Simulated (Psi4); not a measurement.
# CCSD(T)/aug-cc-pVTZ run of H2O (water), part 2 of 2

Psi4 1.11. The steps go on from the part before.

## (3) The doublet anion at the same level

input.dat reads:

```
memory 1600 MB

molecule {
  -1 2
  O     -0.302700     0.200200    -0.140600
  H      0.466500     0.548400     0.315300
  H     -0.163800    -0.748600    -0.174700
  symmetry c1
}

set {
  basis aug-cc-pVTZ
  reference uhf
  puream true
  e_convergence 1e-09
  d_convergence 1e-08
  scf_type pk
  num_frozen_docc 1
  maxiter 100
}

e_tot, wfn = energy("ccsd(t)", return_wfn=True)
```

Command:

```console
$ psi4 -i input.dat -o output.dat -n 1
```

output.dat:

```text
Psi4 1.11 release

   => Loading Basis Set <=

    Name: AUG-CC-PVTZ
    Role: ORBITAL
    Keyword: BASIS

         ---------------------------------------------------------
                                   SCF
                              UHF Reference
                        1 Threads,   1525 MiB Core
         ---------------------------------------------------------

  ==> Geometry <==

    Molecular point group: c1
    Full point group: Cs

    Geometry (in Angstrom), charge = -1, multiplicity = 2:

       Center              X                  Y                   Z               Mass
    ------------   -----------------  -----------------  -----------------  -----------------
         O           -0.055925643038     0.033779815022    -0.000000000000    15.994914619570
         H            0.837534416035     0.383759547066     0.000000000000     1.007825032230
         H            0.050046123072    -0.919869724792    -0.000000000000     1.007825032230

  Running in c1 symmetry.

  Rotational constants: A =     27.63130  B =     14.42217  C =      9.47611 [cm^-1]
  Rotational constants: A = 828365.51350  B = 432365.83576  C = 284086.65158 [MHz]
  Nuclear repulsion =    9.171300754468179

  Charge       = -1
  Multiplicity = 2
  Electrons    = 11
  Nalpha       = 6
  Nbeta        = 5

  ==> Algorithm <==

  SCF Algorithm Type is PK.
  DIIS enabled.
  MOM disabled.
  Fractional occupation disabled.
  Guess Type is SAD.
  Energy threshold   = 1.00e-09
  Density threshold  = 1.00e-08
  Integral threshold = 1.00e-12

  ==> Primary Basis <==

  Basis Set: AUG-CC-PVTZ
    Blend: AUG-CC-PVTZ
    Number of shells: 32
    Number of basis functions: 92
    Number of Cartesian functions: 105
    Spherical Harmonics?: true
    Max angular momentum: 3

  ==> Integral Setup <==

  Using in-core PK algorithm.
   Calculation information:
      Number of atoms:                   3
      Number of AO shells:              32
      Number of primitives:             52
      Number of atomic orbitals:       105
      Number of basis functions:        92

      Integral cutoff                 1.00e-12
      Number of threads:                 1

  Performing in-core PK
  Using 18305562 doubles for integral storage.
  We computed 139656 shell quartets total.
  Whereas there are 139656 unique shell quartets.

  ==> DiskJK: Disk-Based J/K Matrices <==

    J tasked:                  Yes
    K tasked:                  Yes
    wK tasked:                  No
    Memory [MiB]:             1144
    Schwarz Cutoff:          1E-12

  Minimum eigenvalue in the overlap matrix is 3.8559290379E-04.
  Reciprocal condition number of the overlap matrix is 5.6418458251E-05.
    Using symmetric orthogonalization.

  ==> Pre-Iterations <==

  SCF Guess: Superposition of Atomic Densities via on-the-fly atomic UHF (no occupation information).

   -------------------------
    Irrep   Nso     Nmo
   -------------------------
     A         92      92
   -------------------------
    Total      92      92
   -------------------------

  ==> Iterations <==

                        Total Energy        Delta E     RMS |[F,P]|

   @UHF iter SAD:   -75.47486570331692   -7.54749e+01   0.00000e+00
   @UHF iter   1:   -75.88961341523127   -4.14748e-01   5.76385e-03 DIIS/ADIIS
   @UHF iter   2:   -75.96844960021045   -7.88362e-02   4.47249e-03 DIIS/ADIIS
   @UHF iter   3:   -76.02670326039697   -5.82537e-02   3.94687e-04 DIIS/ADIIS
   @UHF iter   4:   -76.03066630474682   -3.96304e-03   1.39227e-04 DIIS/ADIIS
   @UHF iter   5:   -76.03138198351935   -7.15679e-04   3.97442e-05 DIIS
   @UHF iter   6:   -76.03144081039203   -5.88269e-05   9.14850e-06 DIIS
   @UHF iter   7:   -76.03144331890059   -2.50851e-06   3.33772e-06 DIIS
   @UHF iter   8:   -76.03144367750825   -3.58608e-07   8.01815e-07 DIIS
   @UHF iter   9:   -76.03144369739924   -1.98910e-08   2.15575e-07 DIIS
   @UHF iter  10:   -76.03144369803120   -6.31957e-10   6.85811e-08 DIIS
   @UHF iter  11:   -76.03144369809576   -6.45599e-11   1.91882e-08 DIIS
   @UHF iter  12:   -76.03144369810174   -5.98277e-12   6.54245e-09 DIIS
  Energy and wave function converged.

  ==> Post-Iterations <==

   @Spin Contamination Metric:   2.861870874E-04
   @S^2 Expected:                7.500000000E-01
   @S^2 Observed:                7.502861871E-01
   @S   Expected:                5.000000000E-01
   @S   Observed:                5.000000000E-01

    Orbital Energies [Eh]
    ---------------------

    Alpha Occupied:

       1A    -20.399350     2A     -1.186462     3A     -0.549211
       4A     -0.418350     5A     -0.342092     6A      0.028578

    Alpha Virtual:

       7A      0.142045     8A      0.253648     9A      0.279015
      10A      0.300608    11A      0.307075    12A      0.369581
      13A      0.388240    14A      0.409373    15A      0.447878
[... 25 lines of this table left out ...]
      91A      8.968720    92A     15.933873

    Beta Occupied:

       1A    -20.398498     2A     -1.182925     3A     -0.549361
       4A     -0.417717     5A     -0.342846

    Beta Virtual:

       6A      0.163906     7A      0.169623     8A      0.281468
       9A      0.300928    10A      0.317831    11A      0.321823
      12A      0.383992    13A      0.403857    14A      0.423417
[... 25 lines of this table left out ...]
      90A      8.086470    91A      8.969511    92A     15.934987

    Final Occupation by Irrep:
              A
    DOCC [     5 ]
    SOCC [     1 ]
    NA   [     6 ]
    NB   [     5 ]

  @UHF Final Energy:   -76.03144369810174

   => Energetics <=

    Nuclear Repulsion Energy =              9.1713007544681791
    One-Electron Energy =                -124.6472556095606308
    Two-Electron Energy =                  39.4445111569906999
    Total Energy =                        -76.0314436981017536

  UHF NO Occupations:
  HONO-2 :    4  A 1.9999523
  HONO-1 :    5  A 1.9999517
  HONO-0 :    6  A 1.0000000
  LUNO+0 :    7  A 0.0000483
  LUNO+1 :    8  A 0.0000477
  LUNO+2 :    9  A 0.0000417
  LUNO+3 :   10  A 0.0000054

Computation Completed

Properties will be evaluated at   0.000000,   0.000000,   0.000000 [a0]

Properties computed using the SCF density matrix

 Multipole Moments:

 ------------------------------------------------------------------------------------
     Multipole            Electronic (a.u.)      Nuclear  (a.u.)        Total (a.u.)
 ------------------------------------------------------------------------------------

 L = 1.  Multiply by 2.5417464519 to convert [e a0] to [Debye]
 Dipole X            :         -1.4939478            0.8318109           -0.6621368
 Dipole Y            :          0.9021300           -0.5024246            0.3997054
 Dipole Z            :          0.0000000            0.0000000            0.0000000
 Magnitude           :                                                    0.7734271

 ------------------------------------------------------------------------------------

	total time  =          3 seconds =       0.05 minutes
 MINTS: Wrapper to libmints.

   Calculation information:
      Number of threads:                 1
      Number of atoms:                   3
      Number of AO shells:              32
      Number of SO shells:              32
      Number of primitives:             52
      Number of atomic orbitals:       105
      Number of basis functions:        92

      Number of irreps:                  1
      Integral cutoff                 1.00e-12
      Number of functions per irrep: [  92 ]

 OEINTS: Overlap, kinetic, potential, dipole, and quadrupole integrals
         stored in file 35.

      Computing two-electron integrals...done
      Computed 4389883 non-zero two-electron integrals.
        Stored in file 33.

	Wfn Parameters:
	--------------------
	Wavefunction         = CCSD_T
	Number of irreps     = 1
	Number of MOs        = 92
	Number of active MOs = 91
	AO-Basis             = NONE
	Semicanonical        = false
	Reference            = UHF
	Print Level          = 1

	IRREP	# MOs	# FZDC	# DOCC	# SOCC	# VIRT	# FZVR
	-----	-----	------	------	------	------	------
	 A	   92	    1	    4	    1	    86	    0
	Transforming integrals...
	IWL integrals will be deleted.
	(OO|OO)...
	Presorting SO-basis two-electron integrals.
	Sorting File: SO Ints (nn|nn) nbuckets = 1
	Constructing frozen core operators
	Starting AA/AB first half-transformation.
	Sorting AA/AB half-transformed integrals.
	Starting BB first half-transformation.
	Sorting BB half-transformed integrals.
	First half integral transformation complete.
	Starting AA second half-transformation.
	Starting AB second half-transformation.
	Starting BB second half-transformation.
	Two-electron integral transformation complete.
	(OO|OV)...
	Starting AA second half-transformation.
	Starting AB second half-transformation.
	Starting BB second half-transformation.
	Two-electron integral transformation complete.
	(OO|VV)...
	Starting AA second half-transformation.
	Starting AB second half-transformation.
	Starting BB second half-transformation.
	Two-electron integral transformation complete.
	(OV|OO)...
	Starting AA/AB first half-transformation.
	Sorting AA/AB half-transformed integrals.
	Starting BB first half-transformation.
	Sorting BB half-transformed integrals.
	First half integral transformation complete.
	Starting AA second half-transformation.
	Starting AB second half-transformation.
	Starting BB second half-transformation.
	Two-electron integral transformation complete.
	(OV|OV)...
	Starting AA second half-transformation.
	Starting AB second half-transformation.
	Starting BB second half-transformation.
	Two-electron integral transformation complete.
	(OV|VV)...
	Starting AA second half-transformation.
	Starting AB second half-transformation.
	Starting BB second half-transformation.
	Two-electron integral transformation complete.
	(VV|OO)...
	Starting AA/AB first half-transformation.
	Sorting AA/AB half-transformed integrals.
	Starting BB first half-transformation.
	Sorting BB half-transformed integrals.
	First half integral transformation complete.
	Starting AA second half-transformation.
	Starting AB second half-transformation.
	Starting BB second half-transformation.
	Two-electron integral transformation complete.
	(VV|OV)...
	Starting AA second half-transformation.
	Starting AB second half-transformation.
	Starting BB second half-transformation.
	Two-electron integral transformation complete.
	(VV|VV)...
	Starting AA second half-transformation.
	Starting AB second half-transformation.
	Starting BB second half-transformation.
	Two-electron integral transformation complete.
	Frozen core energy     =    -61.31140685178439

	Size of irrep 0 of <AB|CD> integrals:     13.359 (MW) /    106.872 (MB)
	Total:                                    13.359 (MW) /    106.872 (MB)

	Size of irrep 0 of <ab|cd> integrals:     13.995 (MW) /    111.961 (MB)
	Total:                                    13.995 (MW) /    111.961 (MB)

	Size of irrep 0 of <Ab|Cd> integrals:     55.980 (MW) /    447.843 (MB)
	Total:                                    55.980 (MW) /    447.843 (MB)

	Size of irrep 0 of <IA|BC> integrals:      3.180 (MW) /     25.442 (MB)
	Total:                                     3.180 (MW) /     25.442 (MB)

	Size of irrep 0 of <ia|bc> integrals:      2.634 (MW) /     21.072 (MB)
	Total:                                     2.634 (MW) /     21.072 (MB)

	Size of irrep 0 of <Ia|Bc> integrals:      3.255 (MW) /     26.037 (MB)
	Total:                                     3.255 (MW) /     26.037 (MB)

	Size of irrep 0 of <iA|bC> integrals:      2.574 (MW) /     20.590 (MB)
	Total:                                     2.574 (MW) /     20.590 (MB)

	Size of irrep 0 of tIjAb amplitudes:       0.150 (MW) /      1.197 (MB)
	Total:                                     0.150 (MW) /      1.197 (MB)

	Nuclear Rep. energy          =      9.17130075446818
	SCF energy                   =    -76.03144369810174
	One-electron energy          =    -42.82229002959155
	Two-electron (AA) energy     =      4.08820940612582
	Two-electron (BB) energy     =      3.41940676864625
	Two-electron (AB) energy     =     11.42333625403344
	Two-electron energy          =     18.93095242880552
	Reference energy             =    -76.03144369810224

	total time  =         14 seconds =       0.23 minutes
            **************************
            *                        *
            *        CCENERGY        *
            *                        *
            **************************

    Nuclear Rep. energy (wfn)     =    9.171300754468179
    SCF energy          (wfn)     =  -76.031443698101739
    Reference energy    (file100) =  -76.031443698102237

    Input parameters:
    -----------------
    Wave function   =     CCSD_T
    Reference wfn   =     UHF
    Brueckner       =     No
    Memory (Mbytes) =     1600.0
    Maxiter         =    100
    R_Convergence   =     1.0e-07
    E_Convergence   =     1.0e-09
    Restart         =     Yes
    DIIS            =     Yes
    AO Basis        =     NONE
    ABCD            =     NEW
    Cache Level     =     2
    Cache Type      =     LRU
    Print Level     =     1
    Num. of threads =     1
    # Amps to Print =     10
    Print MP2 Amps? =     No
    Analyze T2 Amps =     No
    Print Pair Ener =     No
    Local CC        =     No
    SCS-MP2         =     False
    SCSN-MP2        =     False
    SCS-CCSD        =     False

MP2 correlation energy -0.2739308138471134
                Solving CC Amplitude Equations
                ------------------------------
  Iter             Energy              RMS        T1Diag      D1Diag    New D1Diag    D2Diag
  ----     ---------------------    ---------   ----------  ----------  ----------   --------
     0        -0.273930813847113    0.000e+00    0.000000    0.000000    0.000000    0.000000
     1        -0.271913754317113    5.811e-02    0.015518    0.000000    0.000000    0.000000
     2        -0.277819604749984    2.003e-02    0.018311    0.000000    0.000000    0.000000
[... 13 lines of this table left out ...]
    16        -0.278903358749233    2.022e-08    0.026702    0.000000    0.000000    0.000000

    Iterations converged.

    Largest TIA Amplitudes:
              4   3         0.0514370682
              4   1         0.0330477017
              4  11         0.0203537455
              3   2        -0.0199732684
              3   8        -0.0150189012
              2   1         0.0110733410
              2   9        -0.0093558737
              1  38         0.0055654621
              4  26        -0.0048621348
              3  55         0.0044096831

    Largest Tia Amplitudes:
              3   3        -0.0187227771
              3   9        -0.0153243570
              2   2         0.0109157306
              2  10        -0.0096057851
              1  39         0.0055353894
              3  56         0.0043421818
              3  20        -0.0039513241
              1  28         0.0039066338
              1  65         0.0035645405
              2  64         0.0034125460

    Largest TIJAB Amplitudes:
      4   2   3   1         0.0131011095
      4   3   3   2        -0.0103718762
      4   3   2   1         0.0100444440
      3   2  17  15        -0.0097760605
      4   3  11   2        -0.0096398014
      2   1  14  13        -0.0095508490
      4   1  11   4        -0.0094249048
      3   1  16  14         0.0086992392
      4   1   4   3         0.0085804036
      4   1   3   0        -0.0083888844

    Largest Tijab Amplitudes:
      3   2  18  16        -0.0096802634
      2   1  15  14        -0.0094212060
      3   1  17  15         0.0086356687
      2   1  21  13         0.0084181922
      3   2  29  21         0.0079335670
      3   1  13   9         0.0075627115
      2   1  35  14         0.0075066453
      3   2  23  21         0.0074817445
      3   1  29  13        -0.0074801573
      3   1  23  13        -0.0072989699

    Largest TIjAb Amplitudes:
      1   1  12  13        -0.0209097422
      2   2  20  21        -0.0206736386
      1   1  13  14        -0.0157389030
      1   1  27  13        -0.0153321233
      3   3  28  29        -0.0153042214
      1   1  12  28        -0.0152783679
      2   2  13  14        -0.0144853645
      3   3  22  23        -0.0136429149
      1   1  27  28        -0.0134720946
      2   2  20  10         0.0133410341

    SCF energy       (wfn)                    =  -76.031443698101739
    Reference energy (file100)                =  -76.031443698102237

    Opposite-spin MP2 correlation energy      =   -0.206053020173289
    Same-spin MP2 correlation energy          =   -0.067877793673824
    Singles MP2 correlation energy            =   -0.000000000000000
    MP2 correlation energy                    =   -0.273930813847113
      * MP2 total energy                      =  -76.305374511949353

    Opposite-spin CCSD correlation energy     =   -0.217960146615595
    Same-spin CCSD correlation energy         =   -0.060943212133638
    Singles CCSD correlation energy           =   -0.000000000000000
    CCSD correlation energy                   =   -0.278903358749233
      * CCSD total energy                     =  -76.310347056851469

            **************************
            *                        *
            *        CCTRIPLES       *
            *                        *
            **************************

    Wave function   =    CCSD_T
    Reference wfn   =      UHF

    Nuclear Rep. energy (wfn)                =    9.171300754468179
    SCF energy          (wfn)                =  -76.031443698101739
    Reference energy    (file100)            =  -76.031443698102237
    CCSD energy         (file100)            =   -0.278903358749233
    Total CCSD energy   (file100)            =  -76.310347056851469

    Number of ijk index combinations:
    Spin Case AAA:                                  10
    Spin Case BBB:                                   4
    Spin Case AAB:                                  40
    Spin Case ABB:                                  30
    AAA (T) energy                             =   -0.000300092257851
    BBB (T) energy                             =   -0.000190882221261
    AAB (T) energy                             =   -0.004784676478860
    ABB (T) energy                             =   -0.004222435266372
    (T) energy                                   =   -0.009498086224344
      * CCSD(T) total energy                     =  -76.319845143075810

    Psi4 run time: 0:00:51.77
```

Run time: 53 s. Hardware: 1 thread of Intel Xeon Platinum 8259CL at 2.50GHz (Skylake/Cascade Lake), shared host; peak memory 1.1 GiB.

## (4) Results

The summary covers parts 1 to 2.

At CCSD(T)/aug-cc-pVTZ, 1 core orbital frozen:

| quantity | value |
| --- | --- |
| singlet H2O: total energy | -76.34230 Eh |
| singlet H2O: HOMO energy (Hartree–Fock orbitals) | -13.88 eV |
| singlet H2O: LUMO energy (Hartree–Fock orbitals) | 0.80 eV |
| singlet H2O: HOMO–LUMO gap (Hartree–Fock orbitals) | 14.68 eV |
| singlet H2O: correlation energy (1 core orbital frozen) | -281.8 mEh |
| singlet H2O: (T) correction | -8.64 mEh |
| singlet H2O: T1 diagnostic | 0.010 |
| doublet anion: total energy | -76.31985 Eh |
| doublet anion: HOMO energy (Hartree–Fock orbitals) (highest over α and β) | 0.78 eV |
| doublet anion: LUMO energy (Hartree–Fock orbitals) (lowest over α and β) | 3.87 eV |
| doublet anion: correlation energy (1 core orbital frozen) | -288.4 mEh |
| doublet anion: (T) correction | -9.50 mEh |
| doublet anion: ⟨S²⟩ of the reference determinant | 0.750 |
| doublet anion: T1 diagnostic | 0.027 |
| vertical electron affinity (to the doublet anion) | -0.611 eV |

The anion lies 0.61 eV (59.0 kJ/mol) above the neutral: the electron isn't bound at this level, and such a value depends on the basis. The triples (singlet H2O) make up 3.1 % of the correlation energy. The triples (doublet anion) make up 3.3 % of the correlation energy. The HOMO (doublet anion) lies at positive energy, 0.78 eV: the electron is unbound at this level or held by a compact basis; values depend on the basis.
